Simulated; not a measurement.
# Match the barriers

Saddle point of C$_{3}$H$_{7}$F, closed shell (C₃H₇F (CC(C)F) → C₃H₆ (C=CC) + HF; bonds formed: F1–H8; bonds broken: F1–C2, C5–H8), PBE0-D4/def2-TZVP structure:

```tsv
atom	x (Å)	y (Å)	z (Å)
F1	-1.7896	0.6077	0.0385
C2	-0.0770	-0.2179	-0.4298
H3	-0.5367	-0.7048	-1.2828
C4	0.1303	-1.0427	0.7773
C5	0.5106	1.0418	-0.6087
H6	1.2089	1.3931	0.1433
H7	0.6403	1.4172	-1.6167
H8	-0.7102	1.2905	-0.2404
H9	0.3562	-0.4222	1.6445
H10	-0.7298	-1.6744	0.9888
H11	0.9970	-1.6883	0.5859
```

Basis: def2-TZVPP, with def2-QZVPP for the basis limit; cores frozen in the correlated methods. B3LYP uses VWN-RPA correlation. Extrapolation: Hartree–Fock as exp(−7.88 √X), correlation as X^−2.97. Four methods, as single points on the PBE0-D4 structures, gave these electronic barriers from the start structure: 213.7, 237.2, 257.3, 307.9 kJ/mol.

Question: The methods were, in alphabetical order, B3LYP-D4, HF, MP2, PBE-D4. Which gave which? (A judgement: the text doesn't fix the answer.)

Answer: Computed: PBE-D4 213.7; B3LYP-D4 237.2; MP2 257.3; HF 307.9 kJ/mol. For comparison, CCSD(T) at an estimated basis limit (MP2 extrapolated from triple and quadruple zeta, plus CCSD(T) − MP2 in triple zeta) gives 254.2 kJ/mol.

No T1 diagnostic of these runs exceeds 0.019.

For scale, one of the runs: CCSD(T)/def2-TZVPP, 222 basis functions, launched by `dft run in.yaml --threads 4 --pin off --events-out ev --progress --plain --max-ram 9574MiB`. The run took 23 s on 4 CPU threads of an Intel Xeon 6975P-C (shared host), with 4.2 GiB of host memory at its peak.
